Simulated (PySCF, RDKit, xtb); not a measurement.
# CH2NSi−: from the formula to a structure, part 3 of 3

Given the formula CH2NSi− (charge -1) and nothing else, which arrangement of the atoms is the most stable in the gas at 600 K, and what are its properties?

xtb, the unnamed code and PySCF; isolated molecules. The steps go on from the part before.

**14. Density, orbitals and dipole (PBE0/def2-TZVPD)**

The input, job.py:

```python
import pyscf.grad
from pyscf import gto, dft

mol = gto.Mole()
mol.atom = '''
C   -2.622044  -2.539533  -0.527601
N   -3.225546  -3.475189  -0.882672
Si  -1.451037  -1.156561   0.137400
H   -1.578313  -0.297203  -1.132013
H   -2.576319  -0.425537   0.889375
'''
mol.charge = -1
mol.verbose = 3
mol.basis = 'def2-tzvpd'
mol.max_memory = 3720
mol.build()

ks = dft.RKS(mol, xc='pbe0')
ks = ks.density_fit(auxbasis='def2-universal-jkfit')
ks.max_cycle = 100
ks.conv_tol = 1e-09
ks.grids.level = 3
ks.kernel()
if not ks.converged:
    ks = ks.newton().run(ks.mo_coeff, ks.mo_occ)

e_final = ks.e_tot
print('Final energy', e_final)
grad = ks.Gradients().kernel()
dip = ks.dip_moment()
pop, q = ks.mulliken_pop()
```

Started as:

```
$ OMP_NUM_THREADS=2 python job.py
```

The program printed:

```text
converged SCF energy = -383.374315527517
Final energy -383.3743155275165
--------------- DFRKS gradients ---------------
         x                y                z
0 C     0.0059707717     0.0105161045     0.0035535299
1 N    -0.0088411857    -0.0140993153    -0.0052309117
2 Si     0.0042155343     0.0011728696     0.0021575040
3 H    -0.0001316946     0.0012814995    -0.0013222247
4 H    -0.0012059371     0.0011305301     0.0008191557
----------------------------------------------

WARN: System has nonzero charge -1; the dipole moment is origin-dependent.
Location of origin: [0. 0. 0.]

Dipole moment(X, Y, Z, Debye): 10.28323,  9.82457,  1.24055
 ** Mulliken pop  **
pop of  0 C 1s            0.85731
pop of  0 C 2s            1.11308
pop of  0 C 3s            0.55957
pop of  0 C 4s            0.72369
pop of  0 C 5s            0.03483
pop of  0 C 6s           -0.03857
pop of  0 C 2px           0.39098
pop of  0 C 2py           0.47881
pop of  0 C 2pz           0.35128
pop of  0 C 3px           0.39620
pop of  0 C 3py           0.39939
pop of  0 C 3pz           0.38654
pop of  0 C 4px           0.02938
pop of  0 C 4py           0.03013
pop of  0 C 4pz           0.10490
pop of  0 C 3dxy          0.00642
pop of  0 C 3dyz          0.00490
pop of  0 C 3dz^2         0.00279
pop of  0 C 3dxz          0.00247
pop of  0 C 3dx2-y2       0.00654
pop of  0 C 4dxy          0.00486
pop of  0 C 4dyz          0.01199
pop of  0 C 4dz^2         0.00456
pop of  0 C 4dxz          0.00672
pop of  0 C 4dx2-y2       0.02125
pop of  0 C 5dxy          0.00226
pop of  0 C 5dyz          0.01685
pop of  0 C 5dz^2         0.00540
pop of  0 C 5dxz          0.00862
pop of  0 C 5dx2-y2       0.02057
pop of  0 C 4f-3          0.00329
pop of  0 C 4f-2          0.00190
pop of  0 C 4f-1          0.00177
pop of  0 C 4f+0          0.00076
pop of  0 C 4f+1          0.00083
pop of  0 C 4f+2          0.00104
pop of  0 C 4f+3          0.00147
pop of  1 N 1s            0.82039
pop of  1 N 2s            1.15014
pop of  1 N 3s            0.60654
pop of  1 N 4s            0.83329
pop of  1 N 5s            0.49554
pop of  1 N 6s            0.18178
pop of  1 N 2px           0.47280
pop of  1 N 2py           0.53941
pop of  1 N 2pz           0.42655
pop of  1 N 3px           0.45845
pop of  1 N 3py           0.43388
pop of  1 N 3pz           0.45335
pop of  1 N 4px           0.16990
pop of  1 N 4py           0.11890
pop of  1 N 4pz           0.18760
pop of  1 N 3dxy          0.00259
pop of  1 N 3dyz          0.00190
pop of  1 N 3dz^2         0.00113
pop of  1 N 3dxz          0.00092
pop of  1 N 3dx2-y2       0.00223
pop of  1 N 4dxy          0.00362
pop of  1 N 4dyz          0.00659
pop of  1 N 4dz^2         0.00338
pop of  1 N 4dxz          0.00341
pop of  1 N 4dx2-y2       0.00970
pop of  1 N 5dxy          0.00211
pop of  1 N 5dyz         -0.00035
pop of  1 N 5dz^2        -0.00004
pop of  1 N 5dxz          0.00079
pop of  1 N 5dx2-y2       0.00058
pop of  1 N 4f-3          0.00071
pop of  1 N 4f-2          0.00029
pop of  1 N 4f-1          0.00035
pop of  1 N 4f+0          0.00009
pop of  1 N 4f+1          0.00015
pop of  1 N 4f+2          0.00020
pop of  1 N 4f+3          0.00011
pop of  2 Si 1s           2.00475
pop of  2 Si 2s           0.57497
pop of  2 Si 3s           1.39055
pop of  2 Si 4s           0.95092
pop of  2 Si 5s           0.62264
pop of  2 Si 6s           0.14178
pop of  2 Si 2px          1.37827
pop of  2 Si 2py          1.37086
pop of  2 Si 2pz          1.37444
pop of  2 Si 3px          0.56179
pop of  2 Si 3py          0.56564
pop of  2 Si 3pz          0.56392
pop of  2 Si 4px          0.19535
pop of  2 Si 4py          0.16572
pop of  2 Si 4pz          0.18058
pop of  2 Si 5px          0.55375
pop of  2 Si 5py          0.39194
pop of  2 Si 5pz          0.47230
pop of  2 Si 6px          0.36494
pop of  2 Si 6py          0.24093
pop of  2 Si 6pz          0.24888
pop of  2 Si 3dxy         0.02515
pop of  2 Si 3dyz         0.02471
pop of  2 Si 3dz^2        0.01073
pop of  2 Si 3dxz         0.01425
pop of  2 Si 3dx2-y2      0.00643
pop of  2 Si 4dxy         0.03316
pop of  2 Si 4dyz         0.03919
pop of  2 Si 4dz^2        0.01622
pop of  2 Si 4dxz         0.02165
pop of  2 Si 4dx2-y2      0.01592
pop of  2 Si 5dxy         0.00470
pop of  2 Si 5dyz         0.00850
pop of  2 Si 5dz^2        0.00327
pop of  2 Si 5dxz         0.00578
pop of  2 Si 5dx2-y2      0.00921
pop of  2 Si 4f-3         0.00336
pop of  2 Si 4f-2         0.00383
pop of  2 Si 4f-1         0.00336
pop of  2 Si 4f+0         0.00225
pop of  2 Si 4f+1         0.00089
pop of  2 Si 4f+2         0.00180
pop of  2 Si 4f+3         0.00225
pop of  3 H 1s            0.23458
pop of  3 H 2s            0.54304
pop of  3 H 3s            0.19598
pop of  3 H 2px           0.00219
pop of  3 H 2py           0.00223
pop of  3 H 2pz           0.00381
pop of  3 H 3px           0.02063
pop of  3 H 3py           0.01194
pop of  3 H 3pz           0.02794
pop of  4 H 1s            0.23457
pop of  4 H 2s            0.54303
pop of  4 H 3s            0.19601
pop of  4 H 2px           0.00405
pop of  4 H 2py           0.00192
pop of  4 H 2pz           0.00225
pop of  4 H 3px           0.04729
pop of  4 H 3py           0.00994
pop of  4 H 3pz           0.00328
 ** Mulliken atomic charges  **
charge of    0C =      0.04520
charge of    1N =     -0.38899
charge of    2Si =     -0.57154
charge of    3H =     -0.04234
charge of    4H =     -0.04233
```

Run time: 8.1 s. Hardware: 2 threads of Arm Neoverse V1, shared host; peak memory 1.2 GiB.

**15. Electronic excitations (TD-CAM-B3LYP/def2-SVPD)**

An in-house driver calls PySCF's response routines at TD-CAM-B3LYP/def2-SVPD; it has no typed input.

The program printed:

```text
coarse grid: 5016 points
cycle   1  E = -383.2740735201  dE = -1.016e-01  |g| = 3.553e-01  |ddm| = 2.441e+00
cycle   2  E = -383.2372641037  dE =  3.681e-02  |g| = 5.909e-01  |ddm| = 1.524e+00
cycle   3  E = -383.3129632882  dE = -7.570e-02  |g| = 5.486e-02  |ddm| = 7.127e-01
cycle   4  E = -383.3138325094  dE = -8.692e-04  |g| = 2.243e-02  |ddm| = 1.647e-01
cycle   5  E = -383.3139959627  dE = -1.635e-04  |g| = 3.700e-03  |ddm| = 1.195e-01
cycle   6  E = -383.3140038479  dE = -7.885e-06  |g| = 9.605e-04  |ddm| = 4.541e-02
final grid: 44872 points
cycle   7  E = -383.3663245645  dE = -5.204e-06  |g| = 9.557e-04  |ddm| = 2.670e-02
cycle   8  E = -383.3663247007  dE = -1.362e-07  |g| = 8.998e-04  |ddm| = 5.958e-03
cycle   9  E = -383.3663248919  dE = -1.913e-07  |g| = 3.551e-04  |ddm| = 1.322e-03
cycle  10  E = -383.3663249203  dE = -2.841e-08  |g| = 7.178e-05  |ddm| = 7.517e-04
cycle  11  E = -383.3663249245  dE = -4.146e-09  |g| = 1.499e-05  |ddm| = 9.191e-04
cycle  12  E = -383.3663249247  dE = -2.580e-10  |g| = 4.996e-06  |ddm| = 3.174e-04
converged SCF energy = -383.3663249247

Static polarisability (au): isotropic 65.336, principal 55.471 58.097 82.440

Singlet excitations
state   eV       nm        f      main configurations
  1   4.4133    280.9   0.12704   H->L 0.99
  2   4.7974    258.4   0.03762   H->L+2 0.94
  3   4.8865    253.7   0.12456   H->L+1 0.94
  4   6.0480    205.0   0.14742   H->L+3 0.84
  5   6.2504    198.4   0.16236   H->L+4 0.91
  6   6.6980    185.1   0.00445   H->L+5 0.60, H->L+6 0.26, H->L+3 0.09
  7   7.0575    175.7   0.19271   H->L+6 0.65, H->L+5 0.27
  8   7.2886    170.1   0.04560   H-1->L 0.87

Triplet excitations (Tamm-Dancoff, eV): 3.8182 4.0026 4.1396
```

Run time: 2.8 s. Hardware: 2 threads of Arm Neoverse V1, shared host; peak memory 0.27 GiB.

The roots found:

```csv
excited state,energy (eV),strength
1,4.413,0.1270
2,4.797,0.0376
3,4.886,0.1246
4,6.048,0.1474
5,6.250,0.1624
6,6.698,0.0044
7,7.058,0.1927
8,7.289,0.0456
```

**16. NMR shieldings (GIAO PBE0/pcSseg-1)**

An in-house driver calls PySCF's response routines at GIAO PBE0/pcSseg-1; it has no typed input.

The program printed:

```text
coarse grid: 5016 points
cycle   1  E = -383.2576194324  dE = -3.775e-02  |g| = 3.352e-01  |ddm| = 2.034e+00
cycle   2  E = -383.2078454615  dE =  4.977e-02  |g| = 6.062e-01  |ddm| = 9.628e-01
cycle   3  E = -383.2886199552  dE = -8.077e-02  |g| = 1.172e-01  |ddm| = 4.410e-01
cycle   4  E = -383.2921243146  dE = -3.504e-03  |g| = 2.471e-02  |ddm| = 1.298e-01
cycle   5  E = -383.2922762197  dE = -1.519e-04  |g| = 6.431e-03  |ddm| = 3.286e-02
cycle   6  E = -383.2922912707  dE = -1.505e-05  |g| = 1.272e-03  |ddm| = 1.210e-02
cycle   7  E = -383.2922915343  dE = -2.637e-07  |g| = 1.578e-04  |ddm| = 1.496e-03
final grid: 44872 points
cycle   8  E = -383.3087582692  dE = -5.248e-06  |g| = 2.722e-03  |ddm| = 1.194e-02
cycle   9  E = -383.3087572667  dE =  1.003e-06  |g| = 3.315e-03  |ddm| = 5.807e-03
cycle  10  E = -383.3087596147  dE = -2.348e-06  |g| = 1.280e-03  |ddm| = 3.264e-03
cycle  11  E = -383.3087599688  dE = -3.541e-07  |g| = 1.581e-04  |ddm| = 8.159e-04
cycle  12  E = -383.3087599756  dE = -6.739e-09  |g| = 1.924e-05  |ddm| = 2.024e-04
cycle  13  E = -383.3087599757  dE = -8.970e-11  |g| = 4.689e-06  |ddm| = 3.347e-05
converged SCF energy = -383.3087599757

GIAO shielding tensors (ppm)
atom      isotropic    diamagn.    paramagn.     s11        s22        s33       span
  0 C       37.585     259.839    -222.254    -95.021    -79.335    287.110    382.131
  1 N      -81.033     341.111    -422.143   -266.011   -253.316    276.229    542.240
  2 Si     520.882     878.267    -357.384    472.266    525.656    564.725     92.459
  3 H       28.737      29.752      -1.015     24.916     28.301     32.994      8.078
  4 H       28.736      29.082      -0.346     24.913     28.305     32.989      8.076
```

Wall time 2.1 s (2 threads of Arm Neoverse V1, shared host); peak memory 0.24 GiB.

Isotropic shieldings (absolute, not shifts):

```csv
atoms,shielding (ppm)
C1,37.6
N2,-81.0
Si3,520.9
H4,28.74
H5,28.74
```

**17. One electron fewer at the same geometry (PBE0/def2-TZVPD)**

The input, input.xyz:

```xyz
5
CH2NSi
C     -2.622044    -2.539533    -0.527601
N     -3.225546    -3.475189    -0.882672
Si    -1.451037    -1.156561     0.137400
H     -1.578313    -0.297203    -1.132013
H     -2.576319    -0.425537     0.889375
```

The input, calc.py:

```python
from pyscf import gto, dft

mol = gto.Mole()
mol.atom = 'input.xyz'
mol.verbose = 3
mol.max_memory = 3720
mol.basis = 'def2-tzvpd'
mol.spin = 1
mol.build()

ks = dft.UKS(mol)
ks.xc = 'pbe0'
ks = ks.density_fit(auxbasis='def2-universal-jkfit')
ks.conv_tol = 1e-09
ks.grids.level = 3
ks.max_cycle = 100
ks.kernel()
if not ks.converged:
    ks = ks.newton().run(ks.mo_coeff, ks.mo_occ)
for _ in range(3):
    mo, _, stable, _ = ks.stability(return_status=True)
    if stable:
        break
    ks.kernel(ks.make_rdm1(mo, ks.mo_occ))

energy = ks.e_tot
print('E = %.10f Eh' % energy)
```

Started as:

```
$ OMP_NUM_THREADS=2 python calc.py
```

The program printed:

```text
WARN: HOMO -0.222076708471825 >= LUMO -0.222076708471832

converged SCF energy = -383.270383107774  <S^2> = 0.75488074  2S+1 = 2.0048748
<class 'pyscf.df.df_jk.DFUKS'> wavefunction is stable in the internal stability analysis
E = -383.2703831078 Eh
```

It took 78 s on 2 threads of Arm Neoverse V1, shared host; peak memory 0.56 GiB.

**18. The triplet at the same geometry (PBE0/def2-TZVPD)**

The input, calc.py:

```python
from pyscf import gto, dft

system = gto.M(
    atom='''
C     -2.622044    -2.539533    -0.527601
N     -3.225546    -3.475189    -0.882672
Si    -1.451037    -1.156561     0.137400
H     -1.578313    -0.297203    -1.132013
H     -2.576319    -0.425537     0.889375
''',
    basis='def2-tzvpd',
    spin=2,
    charge=-1,
    verbose=3,
    max_memory=3720,
)

mf = dft.UKS(system, xc='pbe0')
mf = mf.density_fit(auxbasis='def2-universal-jkfit')
mf.conv_tol = 1e-09
mf.grids.level = 3
mf.max_cycle = 100
mf.kernel()
if not mf.converged:
    mf = mf.newton().run(mf.mo_coeff, mf.mo_occ)
for _ in range(3):
    mo, _, stable, _ = mf.stability(return_status=True)
    if stable:
        break
    mf.kernel(mf.make_rdm1(mo, mf.mo_occ))

etot = mf.e_tot
print('Final energy', etot)
```

Started as:

```
$ OMP_NUM_THREADS=2 python calc.py
```

The program printed:

```text
WARN: HOMO -0.0577443393186476 >= LUMO -0.222076708471832

WARN: HOMO 0.116009510713629 >= LUMO 0.0830798793035119

WARN: HOMO 0.123245651574842 >= LUMO 0.0154403410252044

WARN: HOMO 0.103354723613534 >= LUMO 0.0262939626474861

WARN: HOMO 0.103645953604893 >= LUMO 0.0365929581031494

WARN: HOMO 0.100478843721227 >= LUMO 0.0392578551133269

WARN: HOMO 0.0957309962789523 >= LUMO 0.0403214046872122

WARN: HOMO 0.095657324778692 >= LUMO 0.0410715319205224

WARN: HOMO 0.0956457668676336 >= LUMO 0.0412603478336209

WARN: HOMO 0.0955439196706749 >= LUMO 0.0412551511125372

WARN: HOMO 0.095547081394173 >= LUMO 0.0412544079257202

WARN: HOMO 0.0955281454728905 >= LUMO 0.0412485325125687

WARN: HOMO 0.0955383017514535 >= LUMO 0.0412970235525805

WARN: HOMO 0.0955547268215682 >= LUMO 0.0413151659906106

WARN: HOMO 0.0955552032853788 >= LUMO 0.0413088765032299

WARN: HOMO 0.0955720810712677 >= LUMO 0.0412884641285203

WARN: HOMO 0.0955839676956458 >= LUMO 0.041294704675181

WARN: HOMO 0.0955814496492735 >= LUMO 0.0412998394571034

WARN: HOMO 0.0955802083852291 >= LUMO 0.0412984632935007

WARN: HOMO 0.0955799812103493 >= LUMO 0.0412969677919861

WARN: HOMO 0.0955801410437829 >= LUMO 0.0412997115621039

WARN: HOMO 0.0955787156635779 >= LUMO 0.0413016232461985

WARN: HOMO 0.0955786992081187 >= LUMO 0.0412991707085553

WARN: HOMO 0.0955795324003219 >= LUMO 0.0412988467396715

WARN: HOMO 0.0955794960531691 >= LUMO 0.0412993242567197

converged SCF energy = -383.238116530801  <S^2> = 2.0076536  2S+1 = 3.0050981
<class 'pyscf.df.df_jk.DFUKS'> wavefunction has an internal instability

WARN: HOMO 0.0757723680277351 >= LUMO 0.0131745425087004

WARN: HOMO 0.0819725522797867 >= LUMO 0.027868741553462

WARN: HOMO 0.0794157324675737 >= LUMO 0.0218275735241136

WARN: HOMO 0.0790660610530622 >= LUMO 0.020995080762134

WARN: HOMO 0.0792148822807732 >= LUMO 0.0214362580884426

WARN: HOMO 0.0786301550342969 >= LUMO 0.0222477244124164

WARN: HOMO 0.0784770050640375 >= LUMO 0.0235418376621297

WARN: HOMO 0.0793737596644419 >= LUMO 0.0249588336861777

WARN: HOMO 0.0790158220157409 >= LUMO 0.0260800124294107

WARN: HOMO 0.0804805219516069 >= LUMO 0.0263332938411622

WARN: HOMO 0.0791027469749963 >= LUMO 0.0266493264775676

WARN: HOMO 0.0802120111138933 >= LUMO 0.0266092878612412

WARN: HOMO 0.0804213470061654 >= LUMO 0.0263804965003942

WARN: HOMO 0.0802879252597251 >= LUMO 0.0262415980762682

WARN: HOMO 0.0801737476625846 >= LUMO 0.0262205465148924

WARN: HOMO 0.0802190383578321 >= LUMO 0.026107351056794

WARN: HOMO 0.0802066949933788 >= LUMO 0.025974810088222

WARN: HOMO 0.0801495899578271 >= LUMO 0.0259554854597752

WARN: HOMO 0.0801645327321481 >= LUMO 0.0259544998915118

WARN: HOMO 0.0801561089057259 >= LUMO 0.0259485881052868

WARN: HOMO 0.0801574950299795 >= LUMO 0.0259500334985105

WARN: HOMO 0.0801574349990517 >= LUMO 0.0259499309003388

converged SCF energy = -383.247523564848  <S^2> = 2.0049394  2S+1 = 3.0032911
<class 'pyscf.df.df_jk.DFUKS'> wavefunction is stable in the internal stability analysis
Final energy -383.2475235648479
```

Run time: 2.2 min. Hardware: 2 threads of Arm Neoverse V1, shared host; peak memory 0.57 GiB.

**19. Stability of the closed-shell solution (PBE0/def2-SVP)**

The input, mol.xyz:

```xyz
5

C     -2.622044    -2.539533    -0.527601
N     -3.225546    -3.475189    -0.882672
Si    -1.451037    -1.156561     0.137400
H     -1.578313    -0.297203    -1.132013
H     -2.576319    -0.425537     0.889375
```

The input, input.py:

```python
# [N-]=C=[SiH2]
from pyscf import gto, dft

mol = gto.Mole()
mol.atom = 'mol.xyz'
mol.charge = -1
mol.verbose = 3
mol.max_memory = 3720
mol.basis = 'def2-svp'
mol.spin = 0
mol.build()

mf = dft.RKS(mol, xc='pbe0')
mf = mf.density_fit(auxbasis='def2-universal-jkfit')
mf.grids.level = 3
mf.max_cycle = 100
mf.kernel()
if not mf.converged:
    mf = mf.newton().run(mf.mo_coeff, mf.mo_occ)

e_tot = mf.e_tot
print('E(%s) = %.9f' % ('PBE0', e_tot))
mo_i, mo_e, stable_i, stable_e = mf.stability(internal=True, external=True, return_status=True)
print('stable: internal', stable_i, 'external', stable_e)
```

Started as:

```
$ OMP_NUM_THREADS=2 python input.py
```

The program printed:

```text
converged SCF energy = -383.159149301626
E(PBE0) = -383.159149302
<class 'pyscf.df.df_jk.DFRKS'> wavefunction is stable in the internal stability analysis
<class 'pyscf.df.df_jk.DFRKS'> wavefunction is stable in the real -> complex stability analysis
<class 'pyscf.df.df_jk.DFRKS'> wavefunction is stable in the RHF/RKS -> UHF/UKS stability analysis
stable: internal True external True
```

It took 13 s on 2 threads of Arm Neoverse V1, shared host; peak memory 0.35 GiB.

**20. Results**

This closing draws on all 3 parts.

| quantity | value |
| --- | --- |
| lowest structure found | [N][C][SiH2] ‡, singlet |
| next finalist | [C][N][SiH2] ‡, singlet, 8.2 kcal/mol higher in G |
| share at equilibrium, among the finalists | 99.9 % |
| funnel | 43 starts, 25 minima at GFN2-xTB from these starts (29 with those found later), 9 screening runs, 1 rescued, 3 relaxed, 2 ranked |
| lowest excitation (TD-CAM-B3LYP/def2-SVPD) | 4.41 eV (f = 0.127) |
| strongest of the states computed, same level | 7.06 eV (f = 0.193) |
| lowest triplet excitation, same level, Tamm-Dancoff | 3.82 eV |

What this shows: The lowest structure found is `[N][C][SiH2]` ‡. Among the finalists first place is clear (8.2 kcal/mol); structures outside the list aren't covered. GFN2-xTB, HF/STO-3G, r2SCAN-D4/def2-SVPD, HF/def2-SVPD and MP2/def2-SVPD already put its bonding pattern lowest among the structures in one piece. In an anion, excitations above the detachment energy lie in the continuum and hang on the basis, so they needn't be bound states. The search is not exhaustive (a finite list of starts, one conformer a finalist), so a lower isomer can't be ruled out.

‡ marks the bonded skeleton alone, with all bonds drawn single: no Lewis structure was assigned that passes a check against the bond lengths.
